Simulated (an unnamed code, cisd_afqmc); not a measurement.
System: SiH2, charge 0, singlet. SiH2 (SMILES [SiH2]).
B3LYP-D3(BJ)/def2-TZVP minimum from the unnamed code:
```
Si
H 1 1.5232
H 1 1.5232 2 91.51
```
Charge 0, spin multiplicity 1.

Atomisation energy term by term, kcal/mol (programs: unnamed code, cisd_afqmc). Open shells are spin-unrestricted; no spin-orbit coupling. Cores are frozen in correlated methods. Rows without X2C or -DK are non-relativistic. The Monte Carlo rows (phaseless AFQMC, CISD trial, step 0.005/hartree) carry one-sigma bars that omit the constraint's bias. Outlying blocks are dropped, and bars are widened where a walk drifts. Over all cases where full CI ran beside it in this data, AFQMC minus full CI had a median of +0.1 mEh and passed +0.4 mEh in a tenth of the cases. CBS(X,Y): correlation extrapolated as X^-3, Hartree-Fock from the larger set (Q,5: extrapolated as (X+1)exp(-9√X)). A bracket is a step between two methods taken in the basis named. 'core' is core correlation in cc-pwCVTZ (1s frozen past Ne), 'X2C' scalar relativity in cc-pVTZ-DK, both at CCSD(T). Full CI freezes restricted core orbitals, also for open shells; the composite that ends in it estimates full CI at the basis-set limit. Where a partner has so few electrons that a lower coupled-cluster level is exact, that level stands in. The restricted determinant of H2Si ([SiH2], singlet) is unstable towards broken spin symmetry in at least one set run.

```csv
term,basis,kcal/mol
Hartree-Fock,"CBS(cc-pV(Q+d)Z,cc-pV(5+d)Z)",110.65
CCSD correlation,"CBS(cc-pV(Q+d)Z,cc-pV(5+d)Z)",42.25
(T),"CBS(cc-pV(Q+d)Z,cc-pV(5+d)Z)",0.88
CCSDT(Q) - CCSD(T),cc-pV(5+d)Z,0.09
FCI - CCSDT(Q),cc-pV(D+d)Z,0.01
core correlation,cc-pwCVTZ,-0.04
scalar relativity,"X2C, cc-pVTZ-DK",-0.21
minus zero-point energy,"B3LYP-D3(BJ)/def2-TZVP, harmonic",-7.28
sum: D0,,146.3
```

The step beyond CCSD(T) by other levels: FCI in cc-pV(D+d)Z 0.16; CCSDTQ in cc-pV(D+d)Z 0.16; AFQMC/CISD in cc-pV(D+d)Z 0.03 ± 0.07; CCSDT(Q) in cc-pV(D+d)Z 0.15; CCSDTQ in cc-pV(T+d)Z 0.07; AFQMC/CISD in cc-pV(T+d)Z 0.08 ± 0.09; CCSDT(Q) in cc-pV(T+d)Z 0.07; AFQMC/CISD in cc-pV(Q+d)Z -0.12 ± 0.08; CCSDT(Q) in cc-pV(Q+d)Z 0.09 kcal/mol.
